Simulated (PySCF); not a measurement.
**Telling isomers of C5H6O apart by NMR**

[PySCF 2.14: shielding tensors at PBE0/pcSseg-1 (GIAO); GFN2-xTB geometry; B3LYP/pcJ-1 coupling constants (spin–dipole term left out of most H,H and C,H couplings); gas phase; no relativistic terms; single conformer; averaged over atoms made equivalent by symmetry, fast rotation or ring inversion]

Chemical shifts δ = σref − σ; ¹H (σref 31.72), ¹³C (σref 186.93) against TMS, all at this level. Multiplet labels drop J under 1 Hz and among equivalent protons, and merge close values. Unscaled 3J(H,H) run several per cent high. Where no couplings were computed, multiplicities follow the n + 1 count of equivalent neighbours, and m marks all less simple cases (inequivalent or close neighbours, rings, F or P nearby). Shifts are as computed. Against solution values, carbons near 30 ppm lie about +3 ppm off and those near 130 ppm about +5 ppm. Of 1211 compounds with measured shifts, 218 miss one by over three times the rms of a fit or turn the order of signals round; such compounds aren't used in these exercises.

(1) Tabulate the signals of `Cc1ccoc1`, `C#CCC(C)=O` and their relative energies.

(2) What is the quickest way to tell Cc1ccoc1 from C#CCC(C)=O?

## Answers

(1) 
```tsv
SMILES	carbon types	δC	δH	E rel. (kcal/mol)
Cc1ccoc1	1×C 3×CH 1×CH3	148.1, 144.0, 127.7, 118.7, 12.2	7.46 (t, 1H), 7.33 (quint, 1H), 6.56 (d, 1H), 2.27 (d, 3H)	0.0
C#CCC(C)=O	2×C 1×CH 1×CH2 1×CH3	207.1, 84.2, 80.1, 36.7, 29.5	3.18 (d, 2H), 2.49 (s, 3H), 1.75 (t, 1H)	34.1
```

Energies are electronic energies at PBE0/pcSseg-1 on these geometries, without zero-point or thermal terms, each for the one conformer computed, which needn't be the lowest.

(2) Both give the same number of carbon signals, but DEPT or the intensities differ. The first has an aromatic CH next to the ring oxygen at 148.1 ppm, the second a ketone carbonyl carbon (C) at 207.1 ppm. In the proton spectra the most deshielded non-exchanging signals are 7.46 (t, J = 1.9 Hz, 1H) and 3.18 (d, 2H).

Wall-clock times with 12 atoms in the input: PBE0/pcSseg-1 NMR shielding (2 runs), 14 to 33 s each; B3LYP/pcJ-1 indirect spin-spin coupling, 27 s. They ran on one thread of Intel Xeon at 2.7 GHz (where recorded). This isn't a like-for-like benchmark. Some hosts were shared with other jobs.
